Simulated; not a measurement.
Antifluorite Mg2Si: electronic dielectric constant ε∞ by level of theory

No measured value is used here. LDA, PBE and PBEsol were run on a 12×12×12 k mesh, revPBE and PBE-D3(BJ) on 20×20×20. Part of any difference between these two groups can come from the mesh, which the ± may not cover.

```json
[
 {"level (code)": "LDA", "value": "15.5 ± 0.04", "cell (Å³/atom)": "20.44"},
 {"level (code)": "PBE", "value": "15.4 ± 0.05", "cell (Å³/atom)": "21.49"},
 {"level (code)": "PBEsol", "value": "15.5 ± 0.05", "cell (Å³/atom)": "21.10"},
 {"level (code)": "revPBE", "value": "15.3 ± 0.04", "cell (Å³/atom)": "21.94"},
 {"level (code)": "PBE-D3(BJ)", "value": "…", "cell (Å³/atom)": "20.58"}
]
```

**Question.** What belongs in the gaps?

**Answer.** 
- PBE-D3(BJ), value: 14.9 ± 0.04

A ± on a computed value is a rough bar: the spread of its extrapolation, a floor set from checks against published values, or a statistical error. Each level is taken at its own relaxed cell. The program's density-functional and Hartree–Fock values are scalar-relativistic unless marked +SOC, with PAW data made under PBE.
